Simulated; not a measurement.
Consider the substitution at a C–C bond: `CC#CC#CC` + `C=N` → `C=NC#CC` + `C#CC`.

Gas-phase electronic energies from the program, PBE0-D4/def2-TZVP geometries. CCSD(T)/CBS adds triple-zeta CCSD(T) − MP2 to the extrapolated MP2 energy (def2 sets, frozen cores). This one scheme is used for every species. DFT in def2-TZVPP. B3LYP here is the variant with VWN-RPA as its local correlation; programs differ in this. HSE06 is defined as in plane-wave codes.

`CC#CC#CC`:

```xyz
12

C     0.507    2.940    1.492
C     0.288    1.665    0.846
C     0.104    0.600    0.306
C    -0.103   -0.601   -0.304
C    -0.287   -1.666   -0.845
C    -0.507   -2.939   -1.493
H    -0.440    3.394    1.795
H     1.015    3.637    0.820
H     1.126    2.824    2.386
H    -1.456   -3.381   -1.176
H     0.291   -3.646   -1.249
H    -0.536   -2.826   -2.580
```

`C=N`:

```xyz
5

C     0.135   -0.008   -0.366
N    -0.476    0.540    0.591
H     0.605   -0.998   -0.325
H     0.214    0.526   -1.315
H    -0.477   -0.061    1.416
```

`C=NC#CC`:

Cartesian coordinates in Å:
```
C -1.295 2.270 0.199
N -0.120 1.850 -0.034
C 0.165 0.548 -0.052
C 0.539 -0.598 -0.094
C 0.983 -1.976 -0.143
H -2.141 1.606 0.397
H -1.468 3.343 0.201
H 0.164 -2.676 0.038
H 1.417 -2.207 -1.120
H 1.757 -2.159 0.608
```

`C#CC`:

```xyz
7

C    -0.145   -0.208   -1.681
C    -0.043   -0.061   -0.495
C     0.081    0.116    0.939
H    -0.236   -0.338   -2.733
H    -0.830   -0.203    1.450
H     0.914   -0.471    1.333
H     0.259    1.165    1.187
```

```tsv
level	ΔE (kJ/mol)	difference from CCSD(T)/CBS
B97M-V	62.7	6.2
HSE06-D4	57.0	0.5
CAM-B3LYP-D4	52.3	-4.2
ωB97X-V	50.5	-6.0
B2PLYP	58.8	2.3
PBE0	56.7	0.2
B3LYP	56.9	0.4
MP2/def2-TZVPP	63.1	6.6
MP2/def2-QZVPP	63.3	6.8
CCSD/CBS(def2)	55.4	-1.1
CCSD(T)/CBS	56.5	0
```

Largest T1 diagnostic among the species: 0.013.

In def2-TZVPP, CCSD(T) changes the Hartree–Fock value by +5.4 kJ/mol (the triples alone add +1.1 kJ/mol) and MP2 changes it by +12.2 kJ/mol. Leaving LDA and LC-ωPBE aside and taking each functional with its dispersion term where it has one, the values spread over 12.2 kJ/mol, from ωB97X-V to B97M-V. LDA lies −4.6 kJ/mol from PBE without D4.

CCSD(T)/CBS has its own doubt, a few kJ/mol and more with outer-core shells, so smaller differences from it don't rank the levels.

Wall-clock times of runs on species here (5 to 12 atoms): PBE0-D4/def2-TZVPP single point (4 runs), 0.75 to 7.5 s each; LC-wPBE/def2-TZVPP single point (3 runs), 0.75 to 7 s each; B97M-V/def2-TZVPP single point (4 runs), 2.2 to 19 s each; PBE0-D4/def2-TZVP relaxation (4 runs), 4.9 to 80 s each; MP2/def2-QZVPP single point (2 runs), 28 to 59 s each; PBE0-D4/def2-TZVP vibrational analysis (4 runs), 11 s to 6.1 min each. They ran on 2 to 4 threads of various Arm Neoverse and Intel Xeon processors (where recorded). Some hosts were shared, so the times are rough. The program was a development build.
